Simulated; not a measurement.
A nudged elastic band was laid between two geometries of CH$_{4}$BO (7 atoms, charge 0, multiplicity 2).

Computed with UKS PBE0-D4/cc-pVDZ.

```yaml
movable_images: 7
climbing_image: yes
spring: 5.0 eV/Å²
optimiser: quadratic models (default)
start_path: IDPP
force_threshold: 0.05 eV/Å
iteration_limit: 60
end_points: relaxed
```

Image 0:

```xyz
7
Properties=species:S:1:pos:R:3
B -1.328 -1.023 -0.168
O -0.276 -0.704 0.576
C 0.642 0.336 0.244
H -1.634 -0.474 -1.212
H 0.362 0.829 -0.700
H 0.648 1.070 1.062
H 1.647 -0.102 0.151
```

Image 8:

```xyz
7
Properties=species:S:1:pos:R:3
B -1.109 -1.267 -0.095
O -0.857 -0.054 0.381
C 0.362 0.650 0.150
H -0.341 -1.920 -0.778
H 0.128 1.596 -0.357
H 0.826 0.871 1.122
H 1.053 0.056 -0.468
```

Question: What changes between the two ends?

Answer: No bond is made or broken. The dihedral B1–O2–C3–H5 goes from 0 to 121°. The two ends are copies of one structure, up to a mirror image or an exchange of like atoms.

Question: What energy profile does the band end with?

Answer: It converged. The highest image is number 4 of 0 to 8, 0.9 kcal/mol above the ends, which have the same energy within 2 meV. A vibrational analysis at the climbing image gives one clearly imaginary mode, 139i cm⁻¹: a first-order saddle point.

```tsv
image	path coordinate (Å)	energy (kcal/mol)	dihedral B1–O2–C3–H5 (°)
0	0.00	0.0	0
1	0.31	0.1	15
2	0.63	0.4	31
3	0.94	0.7	46
4	1.25	0.9	61
5	1.56	0.7	75
6	1.88	0.4	90
7	2.19	0.1	106
8	2.50	0.0	121
```

Question: What is the geometry of the highest image?

Answer: 
```xyz
7
Properties=species:S:1:pos:R:3
B -1.220 -1.145 -0.175
O -0.555 -0.375 0.679
C 0.507 0.494 0.275
H -1.014 -1.204 -1.373
H 0.142 1.239 -0.447
H 0.876 1.007 1.173
H 1.326 -0.084 -0.177
```

Question: What are the harmonic wavenumbers there?

Answer: 139i, 343, 556, 954, 986, 1149, 1175, 1367, 1456, 1471, 1484, 2535, 3062, 3160, 3179 cm⁻¹.

Time of the run: 86 s on 1 thread of Arm Neoverse V2 (shared host), peak memory 0.13 GiB.
